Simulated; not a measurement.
How the lattice parameter a of hexagonal-diamond Ge (model structure) moves with the method

No measured value is used here.

```
level (code)           value (Å)
---------------------  ---------
LDA               3.958
PBE               4.058
PBEsol            3.996
PBE-D3(BJ)        4.014
PBE-D4            4.010
rVV10             4.083
r²SCAN            3.995
r²SCAN+rVV10      3.981
HSE06             4.006
```

K meshes differ between the levels. The program's density-functional and Hartree–Fock values are scalar-relativistic unless marked +SOC, with PAW data made under PBE.

A model structure was made by putting elements into a prototype or built by hand; it is no filed structure, need not be a known phase, and can be a saddle point held by its symmetry.

The program is a first-principles code.
